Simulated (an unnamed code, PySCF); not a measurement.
Gas-phase reaction (SMILES): C/C=C\CCC + 4 C (CH4) → C=C (C2H4) + 4 CC (C2H6) [ethane]; bond separation energy.

Structures are relaxed separately at B3LYP-D3(BJ)/def2-TZVP in the unnamed code, one conformer each, not searched for the lowest. Valence correlation only, unless marked. Spin-orbit coupling is left out. Non-relativistic. CBS marks a two-point X^-3 extrapolation of the correlation energy; Hartree-Fock from the larger set. The bracket is a focal-point correction in the basis named. Thermal terms are rigid-rotor harmonic-oscillator values from B3LYP-D3(BJ) frequencies (unnamed code or PySCF) at 298.15 K and 1 atm. 1 Eh = 627.5095 kcal/mol.

```json
[
 {"species": "C/C=C\\CCC", "E, RI-MP2/CBS(cc-pVTZ,cc-pVQZ)+[CCSD(T)-MP2]/cc-pVTZ (unnamed code) (Eh)": "-235.52671", "E, PBE/def2-TZVPD (unnamed code) (Eh)": "-235.59029", "H - E (Eh)": "0.17390"},
 {"species": "C (CH4)", "E, RI-MP2/CBS(cc-pVTZ,cc-pVQZ)+[CCSD(T)-MP2]/cc-pVTZ (unnamed code) (Eh)": "-40.46125", "E, PBE/def2-TZVPD (unnamed code) (Eh)": "-40.46301", "H - E (Eh)": "0.04840"},
 {"species": "C=C (C2H4)", "E, RI-MP2/CBS(cc-pVTZ,cc-pVQZ)+[CCSD(T)-MP2]/cc-pVTZ (unnamed code) (Eh)": "-78.47961", "E, PBE/def2-TZVPD (unnamed code) (Eh)": "-78.50050", "H - E (Eh)": "0.05494"},
 {"species": "CC (C2H6)", "E, RI-MP2/CBS(cc-pVTZ,cc-pVQZ)+[CCSD(T)-MP2]/cc-pVTZ (unnamed code) (Eh)": "-79.71807", "E, PBE/def2-TZVPD (unnamed code) (Eh)": "-79.73096", "H - E (Eh)": "0.07887"}
]
```

Question: Work out ΔE and ΔH at 298.15 K at the first level, then ΔH at the second.

Answer: 
1. ΔE = [(-78.47961) + 4×(-79.71807)] - [(-235.52671) + 4×(-40.46125)] = 0.01982 Eh = 12.4 kcal/mol at RI-MP2/CBS(cc-pVTZ,cc-pVQZ)+[CCSD(T)-MP2]/cc-pVTZ.
2. The terms H - E add up to 0.00292 Eh, so ΔH = (0.01982 + (0.00292))×627.5095 = 14.3 kcal/mol.
3. At PBE/def2-TZVPD the same steps give ΔE = 11.3 and ΔH = 13.1 kcal/mol, a shift of -1.2 from the first level.
4. Tabulated enthalpies of formation (C/C=C\CCC -12.5 kcal/mol, CRC Handbook; C (CH4) -17.8 kcal/mol, ATcT 1.112; C=C (C2H4) 12.6 kcal/mol, ATcT 1.112; CC (C2H6) -20.0 kcal/mol, ATcT 1.112) give ΔH = 16.3, so the errors are -2.0 and -3.2 kcal/mol; the tables hold anharmonic motion, scalar relativity, and any other conformers, which both levels lack, and core correlation, which the frozen-core level lacks. G2/97 and CRC values are older and not checked against later work.
